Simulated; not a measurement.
The input, for the program:

```yaml
crystal:
  periodic: [false, false, false]
  atoms:
    - {symbol: Si, position_ang: [-1.095022, -0.008048, 0.002339]}
    - {symbol: P, position_ang: [1.149978, 0.008452, -0.002457]}
    - {symbol: H, position_ang: [-1.619119, 1.385319, 0.005761]}
    - {symbol: H, position_ang: [-1.601124, -0.712390, 1.212266]}
    - {symbol: H, position_ang: [-1.606323, -0.708402, -1.207717]}
basis:
  gaussian: {orbitals: cc-pVDZ}
magnetization: {spin_polarized: false}
correlation: {method: ccsdt_q, electrons: outside_noble_gas}
```

```sh
$ dft run in.yaml --threads 1 --pin off --events-out ev --progress --plain --max-ram 2393MiB
```

The program prints:

```
977 factors; integrals over basis functions are off by at most 1.8e-7 eV
mean field evaluation 1: about -17178.2694 eV, gradient 1.0e1 eV
mean field evaluation 2: about -17178.2716 eV, gradient 1.0e1 eV
mean field evaluation 4: about -17179.0516 eV, gradient 6.8e-1 eV
mean field evaluation 8: about -17179.0557 eV, gradient 5.0e-4 eV
mean field evaluation 16: about -17179.0557 eV, gradient 4.6e-3 eV
mean field evaluation 32: about -17179.0558 eV, gradient 1.0e-3 eV
mean field evaluation 64: about -17179.0562 eV, gradient 8.1e-4 eV
mean field evaluation 96: about -17179.0557 eV, gradient 1.3e-1 eV
mean field evaluation 128: about -17179.0557 eV, gradient 1.9e-3 eV
mean field -17179.05573087 eV, -631.3186537274 hartree, gradient 1.1e-10 eV, S^2 0.000000; 8 other end points of the search recorded, 0 dependent functions left out; unrestricted orbitals would lower it
determinant -17179.05573087 eV, -631.3186537274 hartree, with singles and doubles -17185.63451295 eV, -631.5604195095 hartree
determinant -17179.05571920 eV, -631.3186532985 hartree, with singles and doubles -17185.63442829 eV, -631.5604163981 hartree
determinant -17179.05573087 eV, -631.3186537274 hartree, with singles and doubles -17185.65662438 eV, -631.5612320895 hartree
determinant -17179.05571920 eV, -631.3186532985 hartree, with singles and doubles -17185.65661187 eV, -631.5612316299 hartree
mean field evaluation 160: about -17179.0557 eV, gradient 2.5e-5 eV
unrestricted determinant -17180.50389324 eV, -631.3718727129 hartree, S^2 1.0229
10 core orbitals not correlated: weight in the atoms' cores, before any rotation towards them, 1.000 or more for the frozen orbitals, at most 0.000 for the correlated occupied ones
reference -17179.05573087 eV, -631.3186537274 hartree; 6, 6 occupied and 35, 35 virtual orbitals, 977 factors
second order -5.24457795 eV of doubles, -0.00000000 eV of singles
...
cycle  14  -7.02729146 eV  change   -1.1e-3 eV  update   2.1e-4
cycle  15  -7.02659092 eV  change    7.0e-4 eV  update   1.2e-4
cycle  16  -7.02675747 eV  change   -1.7e-4 eV  update   7.6e-5
cycle  17  -7.02681690 eV  change   -5.9e-5 eV  update   3.6e-5
cycle  18  -7.02686032 eV  change   -4.3e-5 eV  update   2.2e-5
cycle  19  -7.02686011 eV  change    2.2e-7 eV  update   1.1e-5
cycle  20  -7.02685699 eV  change    3.1e-6 eV  update   6.4e-6
cycle  21  -7.02686076 eV  change   -3.8e-6 eV  update   3.4e-6
cycle  22  -7.02686220 eV  change   -1.4e-6 eV  update   1.3e-6
cycle  23  -7.02686232 eV  change   -1.2e-7 eV  update   7.6e-7
perturbative correction -0.04892466 eV, -0.0017979481 hartree
WARN: these amplitudes may be one of several solutions (largest doubles amplitude 0.89, level shift 0.00 eV)
Total energy: -17186.13151786 eV, -631.5786841029 hartree
```

Ran on 1 thread of Arm Neoverse V1, shared host: 29 s wall, 0.3 GiB peak host memory.
